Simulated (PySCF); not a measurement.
The scaffold formyl-X carries different groups X. Isolated molecules, 0 K electronic values unless said otherwise. One relaxed conformer stands for each flexible species; it need not be the lowest. Strings in code marks are SMILES.

The HOMO–LUMO gap from two functionals at the same geometries (B3LYP-D3(BJ)/def2-TZVP), both in PySCF: PBE-D3(BJ)/def2-TZVP and M06-2X/def2-TZVP. 

```csv
species,PBE-D3(BJ)/def2-TZVP (eV),M06-2X/def2-TZVP (eV)
X = H (`C=O`),3.65,9.38
X = ethyl,3.88,9.38
X = isopropyl,3.87,9.33
X = methoxy (`COC=O` (C–O–C–O torsion 0°)),5.52,11.21
X = amino (`O=CN`),5.37,10.84
X = acetyl (`C(C)(=O)C=O` (O–C–C–O torsion 180°)),2.06,7.45
X = mercapto (`O=CS` (O–C–S–H torsion 0°)),4.34,9.31
X = germyl,3.01,8.04
X = selanyl (`O=C[SeH]` (O–C–Se–H torsion 180°)),4.21,8.60
X = cyclopropyl,4.03,9.48
```

Over these rows, drawn at random from the members with no instability flagged (it was tested for open shells, ions and some series alone), PBE minus M06-2X: mean -5.31 eV, from -5.72 eV to -4.38 eV.
